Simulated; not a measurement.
**CNO+ (triplet): energies up the ladder**

Aim: energies up the ladder, for CNO+ (triplet), with the cost of each level. Charge +1. Spin multiplicity 3.

Method: the levels named in each step.

## 1. The starting structure

Bond lengths: N1–C2 1.198 Å, C2–O3 1.162 Å. Angles: N1–C2–O3 180.0°.

As a file:

```xyz
3

N     0.0000    0.0000   -1.1862
C     0.0000    0.0000    0.0120
O     0.0000    0.0000    1.1742
```

## 2. A rough first relaxation, PBE-D4/def2-SVP

Input file input.yaml:

```yaml
crystal:
  periodic: [false, false, false]
  atoms:
    - { symbol: "N", position_ang: [0.0, 0.0, -1.18622] }
    - { symbol: C, position_ang: [0.0, 0.0, 0.01203] }
    - { symbol: O, position_ang: [0.0, 0.0, 1.17419] }
magnetization:
  spin_polarized: true
  initial_magnetization: 2
total_charge: 1
basis:
  gaussian: { orbitals: def2-SVP }
hamiltonian:
  xc: pbe
  dispersion: d4
relax:
  f_tol: 0.03
  max_steps: 200
```

On the command line:

```sh
> dft run input.yaml --threads 2 --pin off --max-ram 5120MiB --backend cpu --events-out ev --progress --plain --runs-dir out
```

What it wrote, cut to the lines that bear on the results:

```text
Warning: RAYON_NUM_THREADS=2 ignored (pool sized by the plan → 2); use --threads N
[...]
Functional definition: PBE
[...]
473 factors; their error is unknown
[...]
mean field -4551.16924469 eV, -167.2523848489 hartree, gradient 4.8e-5 eV, S^2 2.017545; 0 other end points of the search recorded, 0 dependent functions left out
[...]
reference -4551.16925699 eV, -167.2523853011 hartree; 11, 9 occupied and 31, 33 virtual orbitals, 473 factors
relax step   1: F+E_penalty+E_count = -4551.19134388 eV  Δ(F+E_penalty+E_count) = +0.000e0 eV  max|allowed force component| = 7.268e0 eV/Å  Δτ_max = 0.0000 Å  (28 SCF iters, accepted)
[...]
relax step   4: F+E_penalty+E_count = -4551.57452580 eV  Δ(F+E_penalty+E_count) = -9.664e-3 eV  max|allowed force component| = 3.234e-1 eV/Å  Δτ_max = 0.0108 Å  (32 SCF iters, accepted)
[...]
relax step   5: F+E_penalty+E_count = -4551.57504471 eV  Δ(F+E_penalty+E_count) = -5.189e-4 eV  max|allowed force component| = 8.681e-3 eV/Å  Δτ_max = 0.0022 Å  (34 SCF iters, accepted)
473 factors; their error is unknown
[...]
mean field -4551.55313972 eV, -167.2664927311 hartree, gradient 9.8e-6 eV, S^2 2.014020; 1 other end points of the search recorded, 0 dependent functions left out
[...]
reference -4551.55315211 eV, -167.2664931867 hartree; 11, 9 occupied and 31, 33 virtual orbitals, 473 factors
Total energy: -4551.57505711 eV, -167.2672981802 hartree
Atom 0 at    -0.000000    -0.000000    -1.265798 Å, force    -0.000000     0.000000    -0.008681 eV/Å
Atom 1 at     0.000000     0.000000     0.057802 Å, force     0.000000    -0.000000     0.002022 eV/Å
Atom 2 at    -0.000000    -0.000000     1.207996 Å, force    -0.000000     0.000000     0.006659 eV/Å
Dipole moment:     0.000000    -0.000000    -0.107969 e Å
```

Run time: 3 s. Hardware: 2 threads of Oxide Virtual Turin-like (Zen 5), shared host; peak memory 0.12 GiB.

Relaxation path:

```csv
step,E - E(step 1) (eV),largest force component (eV/Å)
1,0.0000,7.2682
2,-0.3132,3.2243
3,-0.3735,1.3545
4,-0.3832,0.3234
5,-0.3837,0.0087
```

Step 1 is the start.

Before: Bond lengths: N1–C2 1.198 Å, C2–O3 1.162 Å. Angles: N1–C2–O3 180.0°.

After: Bond lengths: N1–C2 1.324 Å, C2–O3 1.150 Å. Angles: N1–C2–O3 180.0°.

## 3. Relaxation, PBE0-D4/def2-TZVPP

Input file input.yaml:

```yaml
crystal:
  periodic: [false, false, false]
  atoms:
    - { symbol: "N", position_ang: [0.0, 0.0, -1.26579813] }
    - { symbol: C, position_ang: [0.0, 0.0, 0.05780209] }
    - { symbol: O, position_ang: [0.0, 0.0, 1.20799604] }
magnetization:
  spin_polarized: true
  initial_magnetization: 2
total_charge: 1
basis:
  gaussian: { orbitals: def2-TZVPP }
hamiltonian:
  xc: pbe0
  dispersion: d4
relax:
  f_tol: 0.002
  max_steps: 150
```

On the command line:

```sh
> dft run input.yaml --threads 2 --pin off --max-ram 5120MiB --backend cpu --events-out ev --progress --plain --runs-dir out
```

What it wrote, cut to the lines that bear on the results:

```text
Warning: RAYON_NUM_THREADS=2 ignored (pool sized by the plan → 2); use --threads N
[...]
Functional definition: PBE0
[...]
486 factors; their error is unknown
[...]
mean field -4556.60056560 eV, -167.4519822110 hartree, gradient 4.0e-5 eV, S^2 2.034541; 0 other end points of the search recorded, 0 dependent functions left out
[...]
reference -4556.60058032 eV, -167.4519827520 hartree; 11, 9 occupied and 82, 84 virtual orbitals, 486 factors
relax step   1: F+E_penalty+E_count = -4556.61843926 eV  Δ(F+E_penalty+E_count) = +0.000e0 eV  max|allowed force component| = 2.707e0 eV/Å  Δτ_max = 0.0000 Å  (31 SCF iters, accepted)
[...]
relax step   4: F+E_penalty+E_count = -4556.65406559 eV  Δ(F+E_penalty+E_count) = -1.419e-4 eV  max|allowed force component| = 1.233e-1 eV/Å  Δτ_max = 0.0034 Å  (38 SCF iters, accepted)
[...]
relax step   5: F+E_penalty+E_count = -4556.65415411 eV  Δ(F+E_penalty+E_count) = -8.852e-5 eV  max|allowed force component| = 1.133e-3 eV/Å  Δτ_max = 0.0011 Å  (38 SCF iters, accepted)
486 factors; their error is unknown
[...]
mean field -4556.63625411 eV, -167.4532937397 hartree, gradient 2.3e-5 eV, S^2 2.027937; 1 other end points of the search recorded, 0 dependent functions left out
[...]
reference -4556.63626878 eV, -167.4532942786 hartree; 11, 9 occupied and 82, 84 virtual orbitals, 486 factors
Total energy: -4556.65416878 eV, -167.4539520914 hartree
Atom 0 at     0.000000    -0.000000    -1.258667 Å, force     0.000000     0.000000     0.000416 eV/Å
Atom 1 at    -0.000000     0.000000     0.067098 Å, force    -0.000000    -0.000000    -0.001133 eV/Å
Atom 2 at     0.000000     0.000000     1.191569 Å, force     0.000000     0.000000     0.000717 eV/Å
Dipole moment:     0.000000     0.000000    -0.140768 e Å
```

It took 5.2 s on 2 threads of Oxide Virtual Turin-like (Zen 5), shared host; peak memory 0.16 GiB.

Step by step:

```
step  E - E(step 1) (eV)  largest force component (eV/Å)
   1              0.0000                          2.7073
   2             -0.0349                          0.4057
   3             -0.0355                          0.1244
   4             -0.0356                          0.1233
   5             -0.0357                          0.0011
```

Step 1 is the start.

Before: Bond lengths: N1–C2 1.324 Å, C2–O3 1.150 Å. Angles: N1–C2–O3 180.0°.

After: Bond lengths: N1–C2 1.326 Å, C2–O3 1.124 Å. Angles: N1–C2–O3 180.0°.

## 4. Frequencies, PBE0-D4/def2-TZVPP

Input file input.yaml:

```yaml
crystal:
  periodic: [false, false, false]
  atoms:
    - { symbol: "N", position_ang: [0.0, 0.0, -1.25866716] }
    - { symbol: C, position_ang: [0.0, 0.0, 0.06709827] }
    - { symbol: O, position_ang: [0.0, 0.0, 1.19156888] }
magnetization:
  spin_polarized: true
  initial_magnetization: 2
total_charge: 1
basis:
  gaussian: { orbitals: def2-TZVPP }
hamiltonian:
  xc: pbe0
  dispersion: d4
phonons: {}
```

On the command line:

```sh
> dft run input.yaml --threads 2 --pin off --max-ram 5120MiB --backend cpu --events-out ev --progress --plain --runs-dir out
```

What it wrote, cut to the lines that bear on the results:

```text
Warning: RAYON_NUM_THREADS=2 ignored (pool sized by the plan → 2); use --threads N
[...]
[... 1 set-up line as earlier in the session ...]
[...]
486 factors; their error is unknown
[...]
mean field -4556.63625411 eV, -167.4532937397 hartree, gradient 9.6e-6 eV, S^2 2.027937; 0 other end points of the search recorded, 0 dependent functions left out
[...]
reference -4556.63626878 eV, -167.4532942786 hartree; 11, 9 occupied and 82, 84 virtual orbitals, 486 factors
[...]
486 factors; their error is unknown
mean field -4556.63625010 eV, -167.4532935923 hartree, gradient 2.2e-6 eV, S^2 2.027937; 0 other end points of the search recorded, 0 dependent functions left out
[...]
reference -4556.63626477 eV, -167.4532941313 hartree; 11, 9 occupied and 82, 84 virtual orbitals, 486 factors
[...]
486 factors; their error is unknown
[...]
486 factors; their error is unknown
mean field -4556.63589305 eV, -167.4532804709 hartree, gradient 2.2e-6 eV, S^2 2.028499; 0 other end points of the search recorded, 0 dependent functions left out
[...]
reference -4556.63590772 eV, -167.4532810101 hartree; 11, 9 occupied and 82, 84 virtual orbitals, 486 factors
[...]
486 factors; their error is unknown
[...]
mean field -4556.63587922 eV, -167.4532799625 hartree, gradient 2.3e-6 eV, S^2 2.027387; 0 other end points of the search recorded, 0 dependent functions left out
[...]
reference -4556.63589388 eV, -167.4532805012 hartree; 11, 9 occupied and 82, 84 virtual orbitals, 486 factors
Total energy: -4556.65416878 eV, -167.4539520914 hartree
Atom 0 at     0.000000     0.000000    -1.258667 Å, force     0.000000     0.000000     0.000408 eV/Å
Atom 1 at     0.000000     0.000000     0.067098 Å, force    -0.000000    -0.000000    -0.001115 eV/Å
Atom 2 at     0.000000     0.000000     1.191569 Å, force     0.000000     0.000000     0.000707 eV/Å
Dipole moment:     0.000000     0.000000    -0.140768 e Å
Vibrations: 439.50 439.50 998.09 2121.42 cm⁻¹, zero-point energy 0.247876 eV
```

It took 12 s on 2 threads of Oxide Virtual Turin-like (Zen 5), shared host; peak memory 0.16 GiB.

Harmonic frequencies (cm⁻¹; negative: imaginary): 439, 439, 998, 2121.

## 5. Single point, PBE-D4/def2-TZVPP

Edit input.yaml of step 4 so:

```diff
@@ -13,4 +13,3 @@
 hamiltonian:
-  xc: pbe0
+  xc: pbe
   dispersion: d4
-phonons: {}
```

On the command line:

```sh
> dft run input.yaml --threads 2 --pin off --max-ram 5120MiB --backend cpu --events-out ev --progress --plain --runs-dir out
```

What it wrote:

```text
Warning: RAYON_NUM_THREADS=2 ignored (pool sized by the plan → 2); use --threads N
Engine: dft, x86_64-unknown-linux-gnu
[... 1 set-up line as earlier in the session ...]
  parameter kappa = 0.804
  parameter beta = 0.06672455060314922
  exchange = pbe_x(kappa = kappa, mu = beta*pi^2/3)
  correlation = pbe_c(beta = beta)
486 factors; their error is unknown
mean field evaluation 1: about -4547.9656 eV, gradient 5.3e1 eV
mean field evaluation 2: about -4437.8489 eV, gradient 1.5e2 eV
mean field evaluation 4: about -4555.8775 eV, gradient 1.5e1 eV
mean field evaluation 8: about -4556.8627 eV, gradient 1.4e-1 eV
mean field evaluation 16: about -4556.8596 eV, gradient 2.9e-3 eV
mean field -4556.85960919 eV, -167.4615018872 hartree, gradient 3.6e-5 eV, S^2 2.011969; 0 other end points of the search recorded, 0 dependent functions left out
reference -4556.85962924 eV, -167.4615026240 hartree; 11, 9 occupied and 82, 84 virtual orbitals, 486 factors
Total energy: -4556.88157541 eV, -167.4623091310 hartree
```

It took 0.83 s on 2 threads of Oxide Virtual Turin-like (Zen 5), shared host; peak memory 0.14 GiB.

## 6. Single point, r2SCAN-D4/def2-TZVPP

Edit input.yaml of step 5 so:

```diff
@@ -13,3 +13,3 @@
 hamiltonian:
-  xc: pbe
+  xc: r2scan
   dispersion: d4
```

On the command line:

```sh
> dft run input.yaml --threads 2 --pin off --max-ram 5120MiB --backend cpu --events-out ev --progress --plain --runs-dir out
```

What it wrote:

```text
Warning: RAYON_NUM_THREADS=2 ignored (pool sized by the plan → 2); use --threads N
[... 1 set-up line as earlier in the session ...]
Functional definition: r2SCAN
  parameter k0 = 0.174
  parameter k1 = 0.065
  parameter a1 = 4.9479
  exchange = r2scan_x(k0 = k0, k1 = k1, a1 = a1)
  correlation = r2scan_c
486 factors; their error is unknown
mean field evaluation 1: about -4551.7680 eV, gradient 4.9e1 eV
mean field evaluation 2: about -4489.6835 eV, gradient 1.2e2 eV
mean field evaluation 4: about -4559.0991 eV, gradient 9.3e0 eV
mean field evaluation 8: about -4559.4955 eV, gradient 1.3e-1 eV
mean field evaluation 16: about -4559.4937 eV, gradient 2.0e-4 eV
mean field -4559.49372573 eV, -167.5583038847 hartree, gradient 3.9e-5 eV, S^2 2.027466; 0 other end points of the search recorded, 0 dependent functions left out
reference -4559.49373193 eV, -167.5583041126 hartree; 11, 9 occupied and 82, 84 virtual orbitals, 486 factors
Total energy: -4559.49870110 eV, -167.5584867264 hartree
```

It took 1.8 s on 2 threads of Oxide Virtual Turin-like (Zen 5), shared host; peak memory 0.15 GiB.

## 7. Single point, B3LYP-D4/def2-TZVPP

Edit input.yaml of step 6 so:

```diff
@@ -13,3 +13,3 @@
 hamiltonian:
-  xc: r2scan
+  xc: { name: B3LYP }
   dispersion: d4
```

On the command line:

```sh
> dft run input.yaml --threads 2 --pin off --max-ram 5120MiB --backend cpu --events-out ev --progress --plain --runs-dir out
```

What it wrote:

```text
Warning: RAYON_NUM_THREADS=2 ignored (pool sized by the plan → 2); use --threads N
[... 1 set-up line as earlier in the session ...]
Functional definition: B3LYP
  parameter a0 = 0.2
  parameter ax = 0.72
  parameter ac = 0.81
  exchange = (1 - a0 - ax)*slater_x + ax*b88_x + a0*exact_x
  correlation = (1 - ac)*vwn_rpa_c + ac*lyp_c
486 factors; their error is unknown
mean field evaluation 1: about -4553.9516 eV, gradient 4.9e1 eV
mean field evaluation 2: about -4508.2161 eV, gradient 1.1e2 eV
mean field evaluation 4: about -4561.4618 eV, gradient 6.5e0 eV
mean field evaluation 8: about -4561.6482 eV, gradient 7.0e-2 eV
mean field evaluation 16: about -4561.6624 eV, gradient 4.6e-5 eV
mean field -4561.66244913 eV, -167.6380029995 hartree, gradient 4.6e-5 eV, S^2 2.023303; 0 other end points of the search recorded, 0 dependent functions left out
reference -4561.66259565 eV, -167.6380083844 hartree; 11, 9 occupied and 82, 84 virtual orbitals, 486 factors
Total energy: -4561.69825050 eV, -167.6393186759 hartree
```

Wall time 0.98 s (2 threads of Oxide Virtual Turin-like (Zen 5), shared host); peak memory 0.14 GiB.

(Part 1 of 2 ends here.)
